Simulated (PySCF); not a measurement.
# singlet SiHClF+: levels of theory compared

Aim: a comparison of 6 runs (B2PLYP/STO-3G, PBE/STO-3G, PBE0/STO-3G, wB97X-V/STO-3G, CCSDTQ/STO-3G, NEVPT2(2,2)/STO-3G) of singlet SiHClF+. The job is set up through a Python script.

The results are computed with PySCF 2.14.0.

8 further runs of the same task are left out: 3 that didn't finish, 5 set aside as unsound or not needed.

## (1) The system as given

SiHClF+: 4 atoms, total charge +1, spin state singlet. SMILES of the parent species: `F[SiH]Cl`. The coordinates come from a GFN2-xTB relaxation. That shape belongs to the parent species and isn't relaxed for this state.

Bond lengths: F1–Si2 1.620 Å, Si2–Cl3 2.009 Å, Si2–H4 1.445 Å. Angles: F1–Si2–Cl3 105.9°, F1–Si2–H4 102.9°, Cl3–Si2–H4 115.7°.

## (2) A single-point energy at B2PLYP/STO-3G (run 1)

Contents of mol.xyz:

```xyz
4
ClFHSi
F     -0.992950    -0.342310     1.062500
Si    -0.204890    -0.223210    -0.347440
Cl     1.732630    -0.546640     0.075470
H     -0.534790     1.112160    -0.790530
```

Contents of calc.py:

```python
from pyscf import gto, dft, mp

molecule = gto.M(
    atom='mol.xyz',
    max_memory=1860,
    charge=1,
    verbose=3,
    basis='sto-3g',
)

myscf = dft.RKS(molecule)
myscf.xc = '0.53*HF + 0.47*B88, 0.73*LYP'
myscf.grids.level = 5
myscf.conv_tol = 1e-10
myscf.kernel()
if not myscf.converged:
    myscf = myscf.newton().run(myscf.mo_coeff, myscf.mo_occ)

pt = mp.MP2(myscf, frozen=11).run()
e_tot = myscf.e_tot + 0.27 * pt.e_corr
print('PT2 part  %.8f' % (0.27 * pt.e_corr))
print('E(%s) = %.9f' % ('B2PLYP', e_tot))
```

On the command line:

```console
OMP_NUM_THREADS=1 python calc.py
```

Standard output:

```text
converged SCF energy = -839.630489499869
E(RMP2) = -839.762060941875  E_corr = -0.131571442006208
E(SCS-RMP2) = -839.765257206605  E_corr = -0.13476770673566
PT2 part  -0.03552429
E(B2PLYP) = -839.666013789
```

It took 2.9 s on 1 thread of Arm Neoverse V2, shared host; peak memory 0.22 GiB.

## (3) A single-point energy at PBE/STO-3G (run 2)

Contents of start.xyz:

```xyz
4
ClFHSi
F     -0.992950    -0.342310     1.062500
Si    -0.204890    -0.223210    -0.347440
Cl     1.732630    -0.546640     0.075470
H     -0.534790     1.112160    -0.790530
```

Contents of run.py:

```python
from pyscf import gto, dft

mol = gto.M(
    atom='start.xyz',
    basis='sto-3g',
    max_memory=1860,
    verbose=3,
    charge=1,
    spin=0,
)

ks = dft.RKS(mol)
ks.xc = 'pbe'
ks.conv_tol = 1e-10
ks.grids.level = 5
ks.kernel()
if not ks.converged:
    ks = ks.newton().run(ks.mo_coeff, ks.mo_occ)

e_tot = ks.e_tot
print('Final energy', e_tot)
```

On the command line:

```console
OMP_NUM_THREADS=1 python run.py
```

Standard output:

```text
converged SCF energy = -839.620145510226
Final energy -839.6201455102262
```

Wall time 2.9 s (1 thread of Arm Neoverse V2, shared host); peak memory 0.22 GiB.

## (4) A single-point energy at PBE0/STO-3G (run 3)

Contents of input.xyz:

```xyz
4
ClFHSi
F     -0.992950    -0.342310     1.062500
Si    -0.204890    -0.223210    -0.347440
Cl     1.732630    -0.546640     0.075470
H     -0.534790     1.112160    -0.790530
```

Contents of input.py:

```python
from pyscf import gto, dft

system = gto.M(
    atom='input.xyz',
    charge=1,
    basis='sto-3g',
    spin=0,
    verbose=3,
    max_memory=1860,
)

mf = dft.RKS(system, xc='pbe0')
mf.grids.level = 5
mf.conv_tol = 1e-10
mf.kernel()
if not mf.converged:
    mf = mf.newton().run(mf.mo_coeff, mf.mo_occ)

etot = mf.e_tot
print('E(%s) = %.9f' % ('PBE0', etot))
```

On the command line:

```console
OMP_NUM_THREADS=1 python input.py
```

Standard output:

```text
converged SCF energy = -839.736552172616
E(PBE0) = -839.736552173
```

Run time: 2.7 s. Hardware: 1 thread of Arm Neoverse V2, shared host; peak memory 0.22 GiB.

Runs 4 to 5 aren't shown in full; the table further down has their settings and results.

## (5) The energy at NEVPT2(2,2)/STO-3G (run 6)

Contents of calc.py:

```python
import numpy
from pyscf import gto, scf, mp, mcscf, mrpt

mol = gto.Mole()
mol.atom = [
    ('F', (-0.992950, -0.342310, 1.062500)),
    ('Si', (-0.204890, -0.223210, -0.347440)),
    ('Cl', (1.732630, -0.546640, 0.075470)),
    ('H', (-0.534790, 1.112160, -0.790530)),
]
mol.charge = 1
mol.basis = 'sto-3g'
mol.spin = 0
mol.max_memory = 1860
mol.verbose = 4
mol.build()

mf = mol.RHF()
mf.conv_tol = 1e-10
mf.kernel()
if not mf.converged:
    mf = mf.newton().run(mf.mo_coeff, mf.mo_occ)

pt = mp.MP2(scf.addons.convert_to_uhf(mf)).run()
noons, natorbs = mcscf.addons.make_natural_orbitals(pt)
print('natural occupations', numpy.round(noons[:40], 4))
cas = mcscf.CASSCF(mf, 2, 2)
cas.fix_spin_(ss=0.0)
cas.natorb = True
cas.kernel(natorbs)
e_pt2 = mrpt.NEVPT(cas).kernel()
etot = cas.e_tot + e_pt2
print(f'total energy: {etot:.8f} hartree')
```

On the command line:

```console
OMP_NUM_THREADS=1 python calc.py
```

Standard output:

```text
PySCF version 2.14.0

[INPUT] num. atoms = 4
[INPUT] num. electrons = 40
[INPUT] charge = 1
[INPUT] spin (= nelec alpha-beta = 2S) = 0
[INPUT] symmetry False subgroup None
[INPUT] Mole.unit = angstrom
[INPUT] Symbol           X                Y                Z      unit          X                Y                Z       unit  Magmom
[INPUT]  1 F     -0.992950000000  -0.342310000000   1.062500000000 AA   -1.876403555387  -0.646872149700   2.007834007350 Bohr   0.0
[INPUT]  2 Si    -0.204890000000  -0.223210000000  -0.347440000000 AA   -0.387185985662  -0.421805768264  -0.656566444719 Bohr   0.0
[INPUT]  3 Cl     1.732630000000  -0.546640000000   0.075470000000 AA    3.274196175205  -1.032999888732   0.142617630621 Bohr   0.0
[INPUT]  4 H     -0.534790000000   1.112160000000  -0.790530000000 AA   -1.010606634156   2.101677806696  -1.493885193252 Bohr   0.0

nuclear repulsion = 141.879665445948
number of shells = 14
number of NR pGTOs = 72
number of NR cGTOs = 24
basis = sto-3g
ecp = {}

[... 41 lines left out ...]
converged SCF energy = -838.563093394444
[... 33 lines left out ...]
sorting_mo_energy = False
[... 24 lines left out ...]
1-step CASSCF converged in   5 macro ( 54 JK  15 micro) steps
[... 2 lines left out ...]
Natural orbital (expansion on meta-Lowdin AOs) in CAS space
[... 9 lines left out ...]
CASSCF energy = -838.590678787688
[... 2 lines left out ...]
******** <class 'pyscf.mrpt.nevpt2.NEVPT'> ********
NEVPT2 (1e+1e, 2o), ncore = 19, nvir = 3
root = 0
Natural occ [1.92788174 0.07211826]
Natural orbital (expansion on meta-Lowdin AOs) in CAS space
               #1        #2
0 F 1s           0.00116   0.00275
0 F 2s          -0.06421  -0.12040
0 F 2px          0.04702  -0.08967
[... 20 lines of this table left out ...]
3 H 1s          -0.10237  -0.14131
<CAS-nat-orb|mo-hf>  20     17      -0.77130490
<CAS-nat-orb|mo-hf>  21     21       0.77961775
<CAS-nat-orb|mo-hf>  21     23       0.58497105
Sr    (-1)',   E = 0.00000000005925
Si    (+1)',   E = 0.00000000002351
Sijrs (0)  ,   E = -0.03089936628388
Sijr  (+1) ,   E = -0.00743649413800
Srsi  (-1) ,   E = -0.00149947544926
Srs   (-2) ,   E = -0.00008448516414
Sij   (+2) ,   E = -0.00134891873679
Sir   (0)' ,   E = -0.01786026630872
Nevpt2 Energy = -0.059129005998038
total energy: -838.64980779 hartree
```

It took 0.82 s on 1 thread of Arm Neoverse V2, shared host; peak memory 0.12 GiB.

## (6) All runs side by side

| run | level | frozen core orbitals | nlc grid | energy (Eh) | HOMO energy (eV) | LUMO energy (eV) | HOMO–LUMO gap (eV) | wall time |
| --- | --- | --- | --- | --- | --- | --- | --- | --- |
| 1 | B2PLYP/STO-3G | 11 | – | -839.666014 | -16.04 | -8.69 | 7.36 | 2.9 s |
| 2 | PBE/STO-3G | – | – | -839.620146 | -13.23 | -10.64 | 2.59 | 2.9 s |
| 3 | PBE0/STO-3G | – | – | -839.736552 | -14.80 | -9.95 | 4.85 | 2.7 s |
| 4 | wB97X-V/STO-3G | – | 1 | -839.950451 | -17.16 | -7.70 | 9.46 | 17 s |
| 5 | CCSDTQ/STO-3G | 11 | – | -838.674606 | -18.20 | -6.42 | 11.78 | 23 s |
| 6 | NEVPT2(2,2)/STO-3G | – | – | -838.649808 | -18.20 | -6.42 | 11.78 | 0.82 s |

## (7) Outcome

| quantity | value |
| --- | --- |
| run 6: total energy | -838.64981 Eh |
| run 6: HOMO energy (Hartree–Fock orbitals) | -18.20 eV |
| run 6: LUMO energy (Hartree–Fock orbitals) | -6.42 eV |
| run 6: HOMO–LUMO gap (Hartree–Fock orbitals) | 11.78 eV |

In words: Over runs 1, 2, 3, 4 the HOMO–LUMO gap runs from 2.59 eV (PBE/STO-3G) to 9.46 eV (wB97X-V/STO-3G). Totals of different functionals can't be ranked against each other. In runs 1, 2, 3, 4, 5, 6 the basis is minimal, so the values are rough. All runs together took 49 s, the longest 23 s.
